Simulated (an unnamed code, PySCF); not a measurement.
Gas-phase enthalpy of formation at 298 K, by the atomisation route, of CCC(O)CC (SMILES; C5H12O). Each molecule is optimised on its own at B3LYP-D3(BJ)/def2-TZVP (unnamed code), one conformer each, not searched for the lowest. Correlated levels leave the core frozen unless marked. UHF or UKS for open shells. Spin-orbit coupling is left out. Non-relativistic. Basis-set limits of correlation are two-point, X^-3; Hartree-Fock from the larger set. Thermal terms are rigid-rotor harmonic-oscillator values from B3LYP-D3(BJ) frequencies (PySCF) at 298.15 K and 1 atm. 1 Eh = 627.5095 kcal/mol.

| species | count | E, CCSD(T)/CBS(cc-pVTZ,cc-pVQZ) (unnamed code) (Eh) | E, PBE/def2-TZVPD (unnamed code) (Eh) | measured ΔHf at 0 K (kcal/mol) | H(298) - H(0) of the element (kcal/mol) |
|---|---|---|---|---|---|
| CCC(O)CC | 1 | -272.65196 | -272.72179 | - | - |
| C atom | 5 | -37.78949 | -37.79605 | 169.98 | 0.25 |
| H atom | 12 | -0.49995 | -0.49962 | 51.63 | 1.01 |
| O atom | 1 | -75.00383 | -75.01069 | 58.99 | 1.04 |

Molecule: zero-point energy 103.23, H(298) - H(0) 5.69 kcal/mol. The route leaves out scalar relativity and anharmonic zero-point terms, the atoms' spin-orbit terms, and in the frozen-core level the core correlation. Atomic data: G2/97 table in ASE.

Measured: -75.3 kcal/mol (CRC Handbook, as tabulated in the package chemicals). This is an older compilation, not checked against later work.

**Question.** Work out De, D0 and ΔHf at 0 and 298 K at both levels, and their errors against the measured value.

**Answer.** 
The atoms' values sum to 1528.45 (0 K) and 14.41 (thermal), in kcal/mol.
- CCSD(T)/CBS(cc-pVTZ,cc-pVQZ): De = 1695.08; D0 = 1695.08 - 103.23 = 1591.85; ΔHf(0 K) = 1528.45 - 1591.85 = -63.40; ΔHf(298 K) = -63.40 + 5.69 - 14.41 = -72.12; error +3.2.
- PBE/def2-TZVPD: De = 1716.50; D0 = 1716.50 - 103.23 = 1613.27; ΔHf(0 K) = 1528.45 - 1613.27 = -84.82; ΔHf(298 K) = -84.82 + 5.69 - 14.41 = -93.54; error -18.2.
